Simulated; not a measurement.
The input, for the program:

```yaml
crystal:
  periodic: [false, false, false]
  atoms:
    - {symbol: Al, position_ang: [0.000000, 0.000000, -1.200958]}
    - {symbol: Al, position_ang: [0.000000, 0.000000, 1.344142]}
    - {symbol: H, position_ang: [0.000000, 1.418400, -1.916458]}
    - {symbol: H, position_ang: [0.000000, -1.418400, -1.916458]}
basis:
  gaussian: {orbitals: cc-pVDZ}
magnetization: {spin_polarized: true, initial_magnetization: 2}
hamiltonian: {xc: {name: PBE0}}
output: {orbitals: {seedname: orbitals}}
```

```sh
$ dft run in.yaml --threads 1 --pin off --events-out ev --progress --plain --max-ram 2816MiB --backend cpu
```

The program prints:

```
448 factors; integrals over basis functions are off by at most 9.2e-4 eV
mean field evaluation 1: about -13216.5381 eV, gradient 8.6e0 eV
mean field evaluation 2: about -13216.5812 eV, gradient 8.4e0 eV
mean field evaluation 4: about -13217.6326 eV, gradient 8.4e-1 eV
mean field evaluation 8: about -13217.6845 eV, gradient 7.6e-2 eV
mean field evaluation 16: about -13217.6847 eV, gradient 1.9e-4 eV
mean field -13217.68470928 eV, -485.7409537975 hartree, gradient 4.2e-5 eV, S^2 2.005859; 1 other end points of the search recorded, 0 dependent functions left out
reference -13217.68473802 eV, -485.7409548537 hartree; 15, 13 occupied and 31, 33 virtual orbitals, 448 factors
Total energy: -13217.68473802 eV, -485.7409548537 hartree
```

Ran on 1 thread of AMD EPYC 7R13, shared host: 2.6 s wall, 0.15 GiB peak host memory.
